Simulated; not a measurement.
# HfO₂ (P2₁/c, No. 14): cohesive energy by level of theory

No measured value is used here.

Q: Put these levels in order of the cohesive energy that they give for HfO₂ (P2₁/c, No. 14), smallest first: LDA, PBEsol, r²SCAN.

A: r²SCAN (7.82 eV/atom), PBEsol (8.18 eV/atom), LDA (8.92 eV/atom)

Unless a cell is named, each level is at its own relaxed cell (LDA 11.12, PBEsol 11.42, r²SCAN 11.53 Å³/atom).

Density-functional levels without +SOC have no spin–orbit coupling, which shifts binding energies of heavy elements. The crystal is monoclinic (baddeleyite-type) HfO₂, the stable phase at ambient conditions, relaxed within its symmetry. Each level is taken at its own relaxed cell. Cutoffs differ between the levels. The program's density-functional and Hartree–Fock values are scalar-relativistic unless marked +SOC, with PAW data made under PBE.
